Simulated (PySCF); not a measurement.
# Si2H5 (SMILES [SiH2][SiH3]): levels of theory compared

We compute a comparison of 3 runs (U-r2SCAN/STO-3G, UM06-2X/STO-3G, UPBE0/STO-3G) of Si2H5. Input form: a Python script.

Program for the calculation: PySCF 2.14.0.

2 further runs of the same task are left out: 2 set aside as unsound or not needed.

### 1 Starting point

The species is Si2H5 (7 atoms), meant as a doublet with charge 0. SMILES: `[SiH2][SiH3]`. Geometry: relaxed at PBE0-D4/def2-TZVP.

Bond lengths: Si1–Si2 2.324 Å, Si1–H3 1.489 Å, Si1–H4 1.488 Å, Si2–H5 1.487 Å, Si2–H6 1.490 Å, Si2–H7 1.487 Å. Angles: Si1–Si2–H5 109.0°, Si1–Si2–H6 112.7°, Si1–Si2–H7 109.0°, Si2–Si1–H3 114.5°, Si2–Si1–H4 114.5°, H5–Si2–H6 108.5°, H5–Si2–H7 109.1°, H6–Si2–H7 108.5°, H3–Si1–H4 109.9°.

### 2 The energy at U-r2SCAN/STO-3G (run 1)

The input, input.py:

```python
from pyscf import gto, dft

molecule = gto.M(
    atom='''
Si  -0.209600  -1.361200  -0.191100
Si   0.357900   0.889200  -0.062000
H   -0.002600  -2.123900   1.070300
H   -1.573600  -1.624600  -0.725600
H    0.210000   1.502800  -1.408000
H   -0.495800   1.643100   0.898600
H    1.774900   1.006800   0.372200
''',
    verbose=3,
    spin=1,
    charge=0,
    max_memory=1860,
    basis='sto-3g',
)

mf = dft.UKS(molecule, xc='r2scan')
mf.conv_tol = 1e-10
mf.grids.level = 5
mf.kernel()
if not mf.converged:
    mf = mf.newton().run(mf.mo_coeff, mf.mo_occ)

etot = mf.e_tot
print('Final energy', etot)
```

Command:

```console
$ OMP_NUM_THREADS=1 python input.py
```

Log:

```text
WARN: HOMO -0.125567049752852 >= LUMO -0.125567049752853

converged SCF energy = -575.153991090561  <S^2> = 0.75237845  2S+1 = 2.002377
Final energy -575.153991090561
```

It took 11 s on 1 thread of Arm Neoverse V1, shared host; peak memory 0.25 GiB.

### 3 The energy at UM06-2X/STO-3G (run 2)

The input, run.py:

```python
# [SiH2][SiH3]
from pyscf import gto, dft

mol = gto.Mole()
mol.atom = [
    ('Si', (-0.209600, -1.361200, -0.191100)),
    ('Si', (0.357900, 0.889200, -0.062000)),
    ('H', (-0.002600, -2.123900, 1.070300)),
    ('H', (-1.573600, -1.624600, -0.725600)),
    ('H', (0.210000, 1.502800, -1.408000)),
    ('H', (-0.495800, 1.643100, 0.898600)),
    ('H', (1.774900, 1.006800, 0.372200)),
]
mol.spin = 1
mol.max_memory = 1860
mol.verbose = 3
mol.basis = 'sto-3g'
mol.build()

mf = dft.UKS(mol, xc='m06-2x')
mf.conv_tol = 1e-10
mf.grids.level = 5
mf.kernel()
if not mf.converged:
    mf = mf.newton().run(mf.mo_coeff, mf.mo_occ)

e_final = mf.e_tot
print('E = %.10f Eh' % e_final)
```

Command:

```console
$ OMP_NUM_THREADS=1 python run.py
```

Log:

```text
WARN: HOMO -0.0984053796801772 >= LUMO -0.0984053796801787

converged SCF energy = -575.210882519524  <S^2> = 0.75179645  2S+1 = 2.0017956
E = -575.2108825195 Eh
```

Wall time 9.9 s (1 thread of Arm Neoverse V1, shared host); peak memory 0.25 GiB.

### 4 A single-point energy at UPBE0/STO-3G (run 3)

The input, input.py:

```python
from pyscf import gto, dft

mol = gto.Mole()
mol.atom = '''
Si    -0.396087    -2.572295    -0.361127
Si     0.676333     1.680344    -0.117163
H     -0.004913    -4.013589     2.022574
H     -2.973673    -3.070049    -1.371185
H      0.396842     2.839880    -2.660734
H     -0.936926     3.105009     1.698108
H      3.354075     1.902576     0.703356
'''
mol.verbose = 4
mol.unit = 'bohr'
mol.spin = 1
mol.basis = 'sto-3g'
mol.max_memory = 1860
mol.build()

mf = dft.UKS(mol)
mf.xc = 'pbe0'
mf.grids.level = 5
mf.conv_tol = 1e-10
mf.kernel()
if not mf.converged:
    mf = mf.newton().run(mf.mo_coeff, mf.mo_occ)

e_final = mf.e_tot
print(f'total energy: {e_final:.8f} hartree')
```

Command:

```console
$ OMP_NUM_THREADS=1 python input.py
```

Log:

```text
PySCF version 2.14.0

[... 55 lines left out ...]
WARN: HOMO -0.114802219687199 >= LUMO -0.1148022196872
[... 42 lines left out ...]
converged SCF energy = -574.959803319303  <S^2> = 0.75150754  2S+1 = 2.001507
total energy: -574.95980332 hartree
```

Run time: 6.3 s. Hardware: 1 thread of Arm Neoverse V1, shared host; peak memory 0.23 GiB.

### 5 All runs side by side

```
run            level  energy (Eh)  dipole moment (D)  HOMO energy (eV)  LUMO energy (eV)  wall time
  1  U-r2SCAN/STO-3G  -575.153991               0.33             -2.04              1.11       11 s
  2   UM06-2X/STO-3G  -575.210883               0.39             -3.94              3.03      9.9 s
  3     UPBE0/STO-3G  -574.959803               0.28             -2.93              1.71      6.3 s
```

### 6 What came out

| quantity | value |
| --- | --- |
| run 3: total energy | -574.95980 Eh |
| run 3: dipole moment | 0.28 D |
| run 3: HOMO energy (highest over α and β) | -2.93 eV |
| run 3: LUMO energy (lowest over α and β) | 1.71 eV |
| run 3: ⟨S²⟩ | 0.752 |

**Reading.** The dipole moment (its size) runs from 0.28 D (UPBE0/STO-3G) to 0.39 D (UM06-2X/STO-3G). Totals of different functionals can't be ranked against each other. In runs 1, 2, 3 the basis is minimal, so the values are rough. All runs together took 27 s, the longest 11 s.
